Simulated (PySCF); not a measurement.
An unknown is described by computed data only.

Elements present: C, H and O. Monoisotopic mass: 70.0419 u.

* XPS: C1s 291.0 (×2), C1s 292.0, C1s 292.4, O1s 538.1 eV [ΔSCF SCAN, pcX-2 on the ionised atom, pcseg-1 elsewhere, spin-free X2C]
* NMR, other nuclei: isotropic shieldings of nuclei other than C and H, by class: 266 (1 O) ppm [GIAO B3LYP/pcSseg-2]
* UV, first state: lowest singlet excitation: 5.61 eV (221 nm, f = 0.002) [TDDFT PBE0/def2-SVPD]
* Rotational structure: rotational constants A, B, C: 16.113, 3.624, 3.275 GHz [PBE0-D3(BJ)/def2-SVP]
* 13C NMR: chemical shifts (computed TMS as zero) by class: 132.4 (2 C), 57.1 (1 C), 56.0 (1 C) ppm [GIAO B3LYP/pcSseg-2]
* Couplings: largest of the computed one-bond spin–spin couplings (means over like bonds): 13C–1H +237.8 (×2), 13C–1H +203.2, 13C–1H +144.8 (×3), 13C–13C +57.4, 17O–13C +27.4, 17O–13C +24.2, 13C–13C +17.8 (×2) Hz [B3LYP/pcJ-1, spin–dipole term left out]
* Triplet: lowest triplet excitation (Tamm–Dancoff): 4.47 eV [TDA PBE0/def2-SVPD]
* Polarisability: 50.7 au [PBE0/def2-SVPD]

Gas-phase values; electronic properties from PySCF, density fitting. Levels stand in brackets. Geometry: PBE0-D3(BJ)/def2-SVP, one conformer, isolated molecule. Each NMR value is the plain mean over a class of atoms that symmetry, rotation or inversion makes alike.

Problem. Which formula fits the mass and the elements?

Solution. C4H6O (calculated 70.0419). No other formula that holds each of these elements comes within 0.0003 u with a fitting electron parity and a possible valence count.

Problem. Propose a structure and show how it fits.

Solution. Numbering: `[CH3:1][O:2][CH:3]1[CH:4]=[CH:5]1`. Its formula, C4H6O, gives 2 degrees of unsaturation: 1 ring and 1 π bond in the structure found. 4 carbons fall into 3 classes; from least to most shielded: alkene CH carbon [C4/C5] (132.4 ppm, 2 C), methoxy carbon [C1] (57.1 ppm), ring sp3 carbon bound to oxygen [C3] (56.0 ppm). The other shieldings belong to: 266 ppm, ether oxygen [O2]. The couplings run between: +237.8 Hz, alkene CH carbon [C4] and its hydrogen (with 1 like pair); +203.2 Hz, sp3 carbon bound to oxygen [C3] and its hydrogen; +144.8 Hz, methoxy carbon [C1] and its hydrogen (with 2 like pairs); +57.4 Hz, alkene CH carbon [C4] and alkene CH carbon [C5]; +27.4 Hz, ether oxygen [O2] and sp3 carbon bound to oxygen [C3]; +24.2 Hz, ether oxygen [O2] and methoxy carbon [C1]; +17.8 Hz, sp3 carbon bound to oxygen [C3] and alkene CH carbon [C4] (with 1 like pair). The core levels belong to: C1s 291.0 eV, alkene CH carbon [C4/C5]; C1s 292.0 eV, methoxy carbon [C1]; C1s 292.4 eV, sp3 carbon bound to oxygen [C3]; O1s 538.1 eV, ether oxygen [O2]. One atom of each topological class was ionised and stands for its class. The optimised geometry has point group C1 and is an asymmetric top. Structure: `C1C(OC)C=1`. Computed isomers that give other values at the same levels: `O[C@H]1[C@H]2C[C@@H]12` (rotational constant A: 11.201 GHz; this holds for the one conformer computed); `C1=COCC1` (core binding energies: C1s 289.9, C1s 291.0, C1s 291.8, C1s 292.3, O1s 538.7 eV); `CC(C)=C=O` (core binding energies: C1s 290.8, C1s 291.2 (×2), C1s 293.5, O1s 539.3 eV). The assignments are read from this structure; whether some other isomer fits the data as well wasn't checked.

Shape of the structure used: `[CH3:1][O:2][CH:3]1[CH:4]=[CH:5]1`: C1–O2–C3–C4 -150°.

Cost: 8 timed runs behind this (inputs of 11 atoms) took 17 to 62 s of wall time each (median 26 s), on one thread (processor not recorded). Of these: B3LYP/pcJ-1 indirect spin-spin coupling, 17 s; PBE0-D3(BJ)/def2-SVP geometry optimisation (2 runs), 19 to 25 s each; B3LYP/pcSseg-2 NMR shielding, 34 s; TDDFT PBE0/def2-SVPD, 62 s. Each time covers all that its run computed.
